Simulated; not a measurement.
Two isomers of C5H9N: A = `C1=CCNCC1`, B = `CCC(C)C#N`.

Isolated molecules relaxed with PBE0-D4/def2-TZVP; ΔE leaves out vibrations. CCSD(T)/CBS is the MP2 limit (def2-TZVPP, def2-QZVPP) plus CCSD(T) − MP2 in def2-TZVPP, frozen cores. DFT in def2-TZVPP. B3LYP here is the variant with VWN-RPA as its local correlation; programs differ in this. Each species was taken in one conformer, which may not be the lowest.

A:

Z-matrix (Å, degrees):
```
C
C 1 1.500
N 1 1.452 2 114.5
H 1 1.100 2 109.4 3 122.5
H 1 1.095 2 109.9 3 -122.3
C 2 1.328 1 122.4 3 -11.1
H 2 1.087 1 117.4 3 169.2
C 3 1.453 1 111.7 2 41.2
H 3 1.013 1 109.0 2 -79.4
C 6 1.497 2 122.3 1 -2.5
H 6 1.086 2 119.8 1 178.3
H 8 1.093 3 108.9 1 176.6
H 8 1.096 3 107.4 1 61.3
H 10 1.099 6 110.0 2 108.5
H 10 1.096 6 109.9 2 -135.6
```

B:

```xyz
15

C     0.4441    0.3858    1.8933
C     0.7656    0.1628    0.4278
C    -0.4734    0.0890   -0.4709
C    -0.1110   -0.0496   -1.9477
C    -1.3391   -1.0119   -0.0571
N    -2.0060   -1.8911    0.2664
H     1.3577    0.4398    2.4881
H    -0.1676   -0.4266    2.2922
H    -0.1043    1.3204    2.0399
H     1.3421   -0.7590    0.3017
H     1.3908    0.9774    0.0488
H    -1.0560    1.0081   -0.3317
H    -1.0028   -0.0911   -2.5741
H     0.4678   -0.9595   -2.1178
H     0.4922    0.8054   -2.2589
```

**Question.** Which is lower in electronic energy at CCSD(T)/CBS, and by how much? (Best estimate.)

**Answer.** The program gave: B, by 61.6 kJ/mol.

**Question.** Give E(B) − E(A) in kJ/mol with B2PLYP, ωB97M-V, B3LYP, CCSD(T)/def2-TZVPP, LDA (SPW92), BLYP-D4, PBE-D4. (An estimate is asked.)

**Answer.** Computed: B2PLYP -72.6, ωB97M-V -57.0, B3LYP -65.3, CCSD(T)/def2-TZVPP -69.1, LDA (SPW92) -0.2, BLYP-D4 -66.6, PBE-D4 -43.6. None reverses the order clearly.

**Question.** Does the order hold for the free energy at 298.15 K (harmonic terms from PBE0-D4)? (An estimate is asked.)

**Answer.** The calculation gave: Yes: G(B) − G(A) = -78.5 kJ/mol, for one conformer each.

Largest T1 diagnostic: 0.011.

The D4 term adds +6.8 kJ/mol with B3LYP and +3.1 kJ/mol with PBE0; it sums over pairs of atoms, weighted by their polarisabilities, and B3LYP, whose exchange is more repulsive, gets the larger term. In def2-TZVPP, CCSD(T) changes the Hartree–Fock value by +12.2 kJ/mol (the triples alone add +0.0 kJ/mol) and MP2 changes it by +4.4 kJ/mol.

Wall times of runs on species here (15 atoms): PBE0-D4/def2-TZVPP single point (2 runs), 2.6 to 16 s each; MP2/def2-QZVPP single point (2 runs), 6 to 15 s each; B97M-V/def2-TZVPP single point (2 runs), 2.9 to 19 s each; PBE-D4/def2-TZVPP single point (2 runs), 2.6 to 21 s each; wB97M-V/def2-TZVPP single point (2 runs), 9 to 17 s each; PBE0-D4/def2-TZVP vibrational analysis (2 runs), 99 s to 4.7 min each. They ran on one NVIDIA H100 GPU, with 2 threads of AMD EPYC 7R13. The hosts and some GPUs were shared, so the times are rough. The program was a development build.
